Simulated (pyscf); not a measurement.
Routes from `[CH3][SiH2][CH3]`

Candidate steps break at most two bonds and form at most two. Each was searched with GFN2-xTB (tblite) first. PySCF, gas phase, ωB97X-D3(BJ)/def2-SVP geometries. Energies: ωB97M-D3(BJ)/def2-TZVP, kJ/mol, from the reactant's lowest minimum found, singlet surface; ΔG‡ with ideal gas, 1 atm, RRHO with modes under 100 cm⁻¹ raised to 100, one conformer, R ln 2 for chiral ones without a mode under 150 cm⁻¹.

```csv
products,type,ΔE‡,ΔE,ΔG‡ 298 K,ΔG‡ 900 K,ν‡ (cm⁻¹)
H₂C=SiH–CH₃ + H₂,elimination,382.2,+246.7,361.6,358.3,1627i
H₃C–SiH₂–CH₃,concerted two-bond exchange,513.3,0.0,487.4,485.8,1569i
```

Candidates for which no direct saddle was found, with how the search ended (this doesn't prove that none exists):
- H₃C–CH₂–SiH₃: saddle found joins the same species on both sides
- H₃C–Si:–CH₃ + H₂: saddle search did not converge

Plain bond fissions and candidates not yet searched are not listed, and one of them may be faster. Each barrier is that of the saddle found; lower ones may exist. A restricted solution here is unstable towards spin polarisation, so biradical character is likely and single-reference numbers are less safe.
